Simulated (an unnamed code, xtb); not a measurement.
Donors bound to Al(Cl)3. Isolated molecules, 0 K electronic values unless said otherwise. One relaxed conformer stands for each flexible species; it need not be the lowest. Strings in code marks are SMILES.

Quantity: electronic binding energy of the ligand (relaxed singlet parts, no counterpoise or zero-point term), in kcal/mol.

Level 1: frozen-core MP2/cc-pVTZ // PBE0-D3(BJ)/def2-SVP (unnamed code)
Level 2: HF/cc-pVTZ // PBE0-D3(BJ)/def2-SVP (unnamed code)
Level 3: GFN2-xTB (xtb)

| species | level 2 | level 3 |
|---|---|---|
| CH3CN: [Al(Cl)3(CH3CN)] | 26.8 | 23.0 |
| O(CH3)2: [Al(Cl)3(O(CH3)2)] | 28.4 | 22.3 |
| H2O: [Al(Cl)3(H2O)] | 26.4 | 20.3 |
| N(CH3)3: [Al(Cl)3(N(CH3)3)] | 35.7 | 28.4 |
| CH3OH: [Al(Cl)3(CH3OH)] | 30.0 | 22.0 |

Q: What does level 1 give for each?

A: 
- CH3CN: [Al(Cl)3(CH3CN)]: 30.1
- O(CH3)2: [Al(Cl)3(O(CH3)2)]: 35.8
- H2O: [Al(Cl)3(H2O)]: 29.8
- N(CH3)3: [Al(Cl)3(N(CH3)3)]: 48.5
- CH3OH: [Al(Cl)3(CH3OH)]: 34.2
